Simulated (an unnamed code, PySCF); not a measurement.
System: CF$_{2}$, net charge 0, triplet state. This is an excited triplet: at this geometry the singlet lies 2.05 eV lower at RI-MP2/CBS(aug-cc-pVTZ,aug-cc-pVQZ)+[CCSD(T)-MP2]/aug-cc-pVTZ. SMILES: F[C]F
Geometry: optimised at B3LYP-D3(BJ)/def2-TZVP (unnamed code).

Wanted: vertical singlet-triplet gap (E(singlet) - E(triplet); the singlet is one closed-shell determinant, which may describe it poorly; each state is the SCF solution reached for its spin; for the singlet the Hartree-Fock reference is unstable and T1 is 0.018), in eV. Correlated levels leave the core frozen unless marked. Open shells are spin-unrestricted. No spin-orbit coupling. No relativistic terms. CBS marks a two-point X^-3 extrapolation of the correlation energy; Hartree-Fock from the larger set. [CCSD(T)-MP2]/basis is that difference in the basis named.

| level | program | vertical singlet-triplet gap (eV) | minus last row |
|---|---|---|---|
| HF/aug-cc-pVTZ | unnamed code | -0.82 | 1.23 |
| PBE/def2-TZVPD | unnamed code | -1.83 | 0.22 |
| PBE0/def2-TZVPD | unnamed code | -1.64 | 0.41 |
| M06-2X/def2-TZVPD | PySCF | -1.78 | 0.27 |
| CAM-B3LYP/def2-TZVPD | unnamed code | -1.80 | 0.25 |
| B2PLYP/def2-TZVPD | unnamed code | -1.88 | 0.17 |
| RI-MP2/CBS(aug-cc-pVTZ,aug-cc-pVQZ) | unnamed code | -1.94 | 0.11 |
| CCSD/aug-cc-pVTZ | unnamed code | -1.88 | 0.17 |
| CCSD(T)/aug-cc-pVTZ | unnamed code | -2.00 | 0.05 |
| RI-MP2/CBS(aug-cc-pVTZ,aug-cc-pVQZ)+[CCSD(T)-MP2]/aug-cc-pVTZ | unnamed code | -2.05 | 0.00 |
